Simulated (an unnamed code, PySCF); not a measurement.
Reaction (SMILES): C#CO → [C]#C + [OH] (HO) (the C-O bond at the site shown breaks; other sites are not compared here)
Structures are relaxed separately at B3LYP-D3(BJ)/def2-TZVP in the unnamed code. Markedly spin-contaminated UHF reference, which strains HF, MP2 and, less, CCSD(T): [C]#C. High T1 diagnostic, so coupled cluster is less sure: [C]#C.

Property: bond dissociation energy (enthalpy at 298 K, with B3LYP-D3(BJ) rigid-rotor harmonic-oscillator terms from PySCF), in kcal/mol. Valence correlation only, unless marked. Open shells are spin-unrestricted. No spin-orbit coupling. No relativistic terms. CBS(X,Y): correlation extrapolated as X^-3; Hartree-Fock from the larger set.

From measured enthalpies of formation at 298 K: 122.3 kcal/mol (C#CO 22.2, ATcT 1.112; [C]#C 135.1, G2/97 table; [OH] (HO) 9.4, G2/97 table). It holds spin-orbit effects, which the calculations lack, and core correlation, which the frozen-core levels lack. This is an older compilation, not checked against later work.

```json
[
 {"level": "revPBE-D4/def2-TZVPD", "program": "unnamed code + dftd4", "bond dissociation energy (kcal/mol)": "123.6", "error against measurement": "1.3"},
 {"level": "PBE0/6-31G*", "program": "unnamed code", "bond dissociation energy (kcal/mol)": "126.0", "error against measurement": "3.7"},
 {"level": "PBE0/def2-SVP", "program": "unnamed code", "bond dissociation energy (kcal/mol)": "129.9", "error against measurement": "7.6"},
 {"level": "PBE0-D4/def2-TZVP", "program": "unnamed code + dftd4", "bond dissociation energy (kcal/mol)": "125.8", "error against measurement": "3.5"},
 {"level": "CAM-B3LYP-D3(BJ)/def2-TZVPD", "program": "unnamed code + dftd3", "bond dissociation energy (kcal/mol)": "124.8", "error against measurement": "2.5"},
 {"level": "LC-wPBE-D4/def2-TZVPD", "program": "unnamed code + dftd4", "bond dissociation energy (kcal/mol)": "125.0", "error against measurement": "2.7"},
 {"level": "wB97X-V/def2-TZVPD", "program": "unnamed code", "bond dissociation energy (kcal/mol)": "126.3", "error against measurement": "4.0"},
 {"level": "CCSD(T)/6-31G*", "program": "unnamed code", "bond dissociation energy (kcal/mol)": "114.3", "error against measurement": "-8.0"},
 {"level": "CCSD(T)/cc-pVQZ", "program": "unnamed code", "bond dissociation energy (kcal/mol)": "122.0", "error against measurement": "-0.3"},
 {"level": "CCSD(T)/CBS(cc-pVTZ,cc-pVQZ)", "program": "unnamed code", "bond dissociation energy (kcal/mol)": "123.2", "error against measurement": "0.9"}
]
```
